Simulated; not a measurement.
The input, for the program:

```yaml
crystal:
  periodic: [false, false, false]
  atoms:
    - {symbol: Ge, position_ang: [-0.048538, 0.000000, 1.132423]}
    - {symbol: Ge, position_ang: [0.048538, 0.000000, -1.132423]}
    - {symbol: H, position_ang: [0.475581, -1.257455, 1.849196]}
    - {symbol: H, position_ang: [0.475581, 1.257455, 1.849196]}
    - {symbol: H, position_ang: [-0.475581, -1.257455, -1.849196]}
    - {symbol: H, position_ang: [-0.475581, 1.257455, -1.849196]}
basis:
  gaussian: {orbitals: cc-pVDZ}
total_charge: 1
magnetization: {spin_polarized: true, initial_magnetization: 7}
correlation: {method: ccsd, electrons: outside_noble_gas}
```

```sh
$ dft run in.yaml --threads 1 --pin off --events-out ev --progress --plain --max-ram 2393MiB
```

(1) What does the program do with this input?

## Answers

(1) Converged. The settings were drawn as a stress test.
```
826 factors; integrals over basis functions are off by at most 8.6e-4 eV
mean field evaluation 1: about -112981.7939 eV, gradient 1.0e1 eV
mean field evaluation 2: about -112981.8075 eV, gradient 1.0e1 eV
mean field evaluation 4: about -112983.1048 eV, gradient 1.5e0 eV
mean field evaluation 8: about -112983.1529 eV, gradient 1.9e-4 eV
mean field evaluation 16: about -112983.0893 eV, gradient 1.5e0 eV
mean field evaluation 32: about -112980.8227 eV, gradient 3.4e-1 eV
mean field evaluation 64: about -112980.3280 eV, gradient 3.7e-3 eV
mean field evaluation 96: about -112980.3568 eV, gradient 4.2e-2 eV
mean field -112983.15276696 eV, -4152.0542814543 hartree, gradient 1.7e-6 eV, S^2 15.792003; 6 other end points of the search recorded, 0 dependent functions left out
determinant -112983.15276696 eV, -4152.0542814543 hartree, with singles and doubles -112987.37521213 eV, -4152.2094534520 hartree
determinant -112980.82869840 eV, -4151.9688735099 hartree, with singles and doubles -112985.39527496 eV, -4152.1366921032 hartree
determinant -112980.37324218 eV, -4151.9521358028 hartree, with singles and doubles -112985.17847516 eV, -4152.1287248574 hartree
determinant -112980.32803842 eV, -4151.9504745951 hartree, with singles and doubles -112984.68244953 eV, -4152.1104962517 hartree
determinant -112979.93151201 eV, -4151.9359025185 hartree, with singles and doubles -112984.62072153 eV, -4152.1082277896 hartree
28 core orbitals not correlated: weight in the atoms' cores, before any rotation towards them, 0.999 or more for the frozen orbitals, at most 0.001 for the correlated occupied ones
reference -112983.15276696 eV, -4152.0542814543 hartree; 9, 2 occupied and 37, 44 virtual orbitals, 826 factors
second order -3.26173399 eV of doubles, -0.00000000 eV of singles
cycle   1  -4.22240125 eV  change    4.4e-5 eV  update   6.1e-4
cycle   2  -4.22242027 eV  change   -1.9e-5 eV  update   3.9e-4
cycle   3  -4.22244191 eV  change   -2.2e-5 eV  update   1.4e-4
cycle   4  -4.22247737 eV  change   -3.5e-5 eV  update   6.9e-5
cycle   5  -4.22255328 eV  change   -7.6e-5 eV  update   2.8e-5
cycle   6  -4.22257124 eV  change   -1.8e-5 eV  update   1.2e-5
cycle   7  -4.22255850 eV  change    1.3e-5 eV  update   6.2e-6
cycle   8  -4.22255093 eV  change    7.6e-6 eV  update   1.9e-6
Total energy: -112987.37531789 eV, -4152.2094573390 hartree
```

Cost: the CCSD/cc-pVDZ run behind this (6 atoms in its input) took 14 s of wall time on one thread of Arm Neoverse V1. The host was shared, and the program was a development build.
